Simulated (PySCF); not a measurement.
## Cluster of phenol and carbon dioxide (C7H6O3)

A complex built from phenol and carbon dioxide; neutral, singlet.

Parts: 1 = phenol (Oc1ccccc1), atoms 1–13; 2 = carbon dioxide (O=C=O), atoms 14–16.

```xyz
16

O    -2.357    0.002    0.001
C    -0.996    0.024   -0.001
C    -0.277    1.213   -0.001
C     1.107    1.185    0.000
C     1.780   -0.024    0.000
C     1.062   -1.209    0.000
C    -0.319   -1.191    0.000
H    -2.699    0.904   -0.003
H    -0.803    2.159   -0.002
H     1.658    2.114    0.001
H     2.859   -0.043    0.000
H     1.582   -2.156   -0.001
H    -0.894   -2.104   -0.001
O    -1.144    0.000    3.600
C     0.000    0.000    3.600
O     1.144    0.000    3.600
```
(Å; atoms numbered from 1)

The parts are rigid, face to face. Here part 2 stands at height 3.6 Å (along z), slip 0 Å (along x) and twist 0° (about its own z axis). The height is then varied.

These are computed values: B97-D3(BJ)/def2-SVP interaction energy, counterpoise and uncorrected, gas phase (PySCF). Density fitting is used. Geometry: GFN2-xTB.

Energies in eV, cluster less frozen parts; CP is counterpoise-corrected.

```
height (Å)      CP  uncorrected  dispersion
         3  -0.044       -0.127      -0.259
       3.2  -0.097       -0.163      -0.206
       3.4  -0.110       -0.162      -0.161
       3.6  -0.106       -0.145      -0.124
       3.8       ?            ?           ?
         4       ?            ?           ?
       4.5  -0.052       -0.059      -0.038
       5.5  -0.018       -0.018      -0.012
```

(1) Fill in the withheld rows.

Results:

(1) 
```
height (Å)      CP  uncorrected  dispersion
       3.8  -0.095       -0.124      -0.095
         4  -0.082       -0.102      -0.073
```

The 8 runs took 6.5 min in all, one thread each of Arm Neoverse N1 on a shared host, launched as `OMP_NUM_THREADS=1 python cluster_run.py task.json out`.
